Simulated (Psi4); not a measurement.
**CH2BCl (SMILES B[C]Cl) at U-r2SCAN/aug-cc-pVDZ**

Aim: the vertical ionisation energy of CH2BCl at U-r2SCAN/aug-cc-pVDZ, from 2 runs. 

Program for the calculation: Psi4 1.11.

## (1) The molecule

CH2BCl: 5 atoms, total charge 0, spin state triplet. SMILES: `B[C]Cl`. Geometry: relaxed at GFN2-xTB.

Bond lengths: B1–C2 1.474 Å, C2–Cl3 1.628 Å, B1–H4 1.177 Å, B1–H5 1.169 Å. Angles: B1–C2–Cl3 141.8°, C2–B1–H4 120.1°, C2–B1–H5 119.8°, H4–B1–H5 120.1°.

## (2) Energy and gradient at U-r2SCAN/aug-cc-pVDZ

input.in reads:

```
memory 1600 mb

molecule {
  0 3
  B      0.414180     0.139370    -0.472520
  C     -0.487440     0.280880     0.684730
  Cl    -1.470630    -0.583120     1.652980
  H      0.575730    -0.915570    -0.969770
  H      0.968160     1.078440    -0.895430
  symmetry c1
}

set {
  basis aug-cc-pVDZ
  reference uks
  puream true
  e_convergence 1e-09
  d_convergence 1e-08
  scf_type pk
  dft_radial_points 99
  dft_spherical_points 590
  maxiter 200
}

energy_value, wavefunction = gradient('r2scan', return_wfn=True)
oeprop(wavefunction, 'WIBERG_LOWDIN_INDICES', 'MULLIKEN_CHARGES', 'MAYER_INDICES')
```

Run with:

```sh
psi4 input.in input.out -n 1
```

input.out:

```text
[...]
  Running in c1 symmetry.
[...]
  Nuclear repulsion =   71.802307569803247
[...]
  Multiplicity = 3
[...]
  Nalpha       = 16
  Nbeta        = 14
[...]
    Number of basis functions: 91
[...]
   @UKS iter   1:  -523.50091402264820    2.56263e-01   1.07585e-02 ADIIS/DIIS
[...]
   @UKS iter  14:  -524.16466808411008   -4.54747e-12   9.13739e-09 DIIS
[...]
   @S^2 Observed:                2.010186152E+00
[...]
  @UKS Final Energy:  -524.16466808411008
   => Energetics <=
    Nuclear Repulsion Energy =             71.8023075698032471
    One-Electron Energy =                -862.1288430765955582
    Two-Electron Energy =                 304.5230565369078590
    DFT Exchange-Correlation Energy =     -38.3611891142256312
    Empirical Dispersion Energy =           0.0000000000000000
    VV10 Nonlocal Energy =                  0.0000000000000000
    Total Energy =                       -524.1646680841100761
[...]
 Multipole Moments:
 ------------------------------------------------------------------------------------
     Multipole            Electronic (a.u.)      Nuclear  (a.u.)        Total (a.u.)
 ------------------------------------------------------------------------------------
 L = 1.  Multiply by 2.5417464519 to convert [e a0] to [Debye]
 Dipole X            :         -2.5881300            2.4036172           -0.1845128
 Dipole Y            :         -0.7022298            0.5550762           -0.1471536
 Dipole Z            :          3.0033109           -2.8168870            0.1864239
 Magnitude           :                                                    0.3007541
[...]
  -Total Gradient:
     Atom            X                  Y                   Z
    ------   -----------------  -----------------  -----------------
       1       -0.002215858204     0.006560416830     0.004575343364
       2       -0.002250584103    -0.021817945411    -0.003336899470
       3        0.012685439103     0.014748052912    -0.011550067647
       4       -0.001916250410     0.013692687982     0.006259417601
       5       -0.007093820303    -0.013795441682     0.004853913388
[...]
  Mulliken Charges: (a.u.)
   Center  Symbol    Alpha    Beta     Spin     Total
       1     B     3.03740  2.84959  0.18781 -0.88699
       2     C     3.82913  2.28222  1.54691 -0.11134
       3    CL     8.58248  8.36671  0.21578  0.05081
       4     H     0.30994  0.26998  0.03996  0.42008
       5     H     0.24105  0.23151  0.00954  0.52744
   Total alpha = 16.00000, Total beta = 14.00000, Total charge = -0.00000
  Mayer Bond Indices:
  Total Bond Index:
[...]
```

Wall time 50 s (1 thread of Intel Xeon 6975P-C (Granite Rapids), shared host); peak memory 1 GiB.

## (3) The doublet cation: a single-point energy at U-r2SCAN/aug-cc-pVDZ

job.py reads:

```python
import psi4

psi4.set_memory(1600000000)
psi4.set_num_threads(1)
psi4.set_output_file('run.log', False)

geom = psi4.geometry("""
1 2
B
C 1 1.473829
Cl 2 1.628087 1 141.76241
H 1 1.177393 2 120.10475 3 -0.24521
H 1 1.169444 4 120.11671 2 -179.97351
units angstrom
symmetry c1
no_reorient
no_com
""")

psi4.set_options({
    'reference': 'uks',
    'puream': True,
    'e_convergence': 1e-09,
    'd_convergence': 1e-08,
    'scf_type': 'pk',
    'dft_radial_points': 99,
    'dft_spherical_points': 590,
    'maxiter': 200,
})

e_tot, wfn = psi4.energy("r2scan/aug-cc-pVDZ", return_wfn=True)
psi4.oeprop(wfn, "LOWDIN_CHARGES", "DIPOLE", "MULLIKEN_CHARGES", title="R2SCAN")
print(f'total energy {e_tot:.8f} hartree = {e_tot * 27.211386:.5f} eV')
```

Run with:

```sh
python job.py
```

run.log, shortened:

```text
[...]
  Running in c1 symmetry.
[...]
  Nuclear repulsion =   71.802299382870331
[...]
  Multiplicity = 2
[...]
  Nalpha       = 15
  Nbeta        = 14
[...]
    Number of basis functions: 91
[...]
   @UKS iter   1:  -523.14460398143603    6.12572e-01   1.08770e-02 ADIIS/DIIS
[...]
   @UKS iter  18:  -523.82841205699026   -4.54747e-13   4.53517e-09 DIIS
[...]
   @S^2 Observed:                7.590779640E-01
[...]
  @UKS Final Energy:  -523.82841205699026
   => Energetics <=
    Nuclear Repulsion Energy =             71.8022993828703306
    One-Electron Energy =                -853.8237465016638907
    Two-Electron Energy =                 296.1722653026480430
    DFT Exchange-Correlation Energy =     -37.9792302408448279
    Empirical Dispersion Energy =           0.0000000000000000
    VV10 Nonlocal Energy =                  0.0000000000000000
    Total Energy =                       -523.8284120569902598
[...]
 Multipole Moments:
 ------------------------------------------------------------------------------------
     Multipole            Electronic (a.u.)      Nuclear  (a.u.)        Total (a.u.)
 ------------------------------------------------------------------------------------
 L = 1.  Multiply by 2.5417464519 to convert [e a0] to [Debye]
 Dipole X            :          0.0000854           -0.0004241           -0.0003388
 Dipole Y            :         -0.6911619            0.9225504            0.2313885
 Dipole Z            :          2.8509043           -3.6289448           -0.7780405
 Magnitude           :                                                    0.8117190
[...]
  Mulliken Charges: (a.u.)
   Center  Symbol    Alpha    Beta     Spin     Total
       1     B     2.77456  2.68304  0.09152 -0.45760
       2     C     3.36380  2.57217  0.79163  0.06403
       3    CL     8.35990  8.21446  0.14544  0.42565
       4     H     0.27077  0.29521 -0.02445  0.43402
       5     H     0.23097  0.23512 -0.00415  0.53391
   Total alpha = 15.00000, Total beta = 14.00000, Total charge =  1.00000
  Lowdin Charges: (a.u.)
   Center  Symbol    Alpha    Beta     Spin     Total
       1     B     2.46501  2.29539  0.16962  0.23959
[...]
```

The script printed:

```text
total energy -523.82841206 hartree = -14254.09712 eV
```

Run time: 53 s. Hardware: 1 thread of Intel Xeon 6975P-C (Granite Rapids), shared host; peak memory 1 GiB.

## (4) Summary of results

Level: U-r2SCAN/aug-cc-pVDZ.

```
                                          quantity          value
                      triplet CH2BCl: total energy  -524.16467 Eh
                     triplet CH2BCl: dipole moment         0.76 D
triplet CH2BCl: HOMO energy (highest over α and β)       -5.81 eV
 triplet CH2BCl: LUMO energy (lowest over α and β)       -4.30 eV
                              triplet CH2BCl: ⟨S²⟩          2.010
          triplet CH2BCl: largest force on an atom     1.163 eV/Å
                      doublet cation: total energy  -523.82841 Eh
doublet cation: HOMO energy (highest over α and β)      -13.77 eV
 doublet cation: LUMO energy (lowest over α and β)      -12.31 eV
                              doublet cation: ⟨S²⟩          0.759
vertical ionisation energy (to the doublet cation)       9.150 eV
```

The vertical ionisation energy comes to 9.15 eV (883 kJ/mol). The largest force (triplet CH2BCl) is 1.16 eV/Å: the shape isn't a stationary point for this species at this level. Mulliken charges (triplet CH2BCl) run from -0.89 on B1 to +0.53 on H5; in a basis this large or diffuse they mean little.
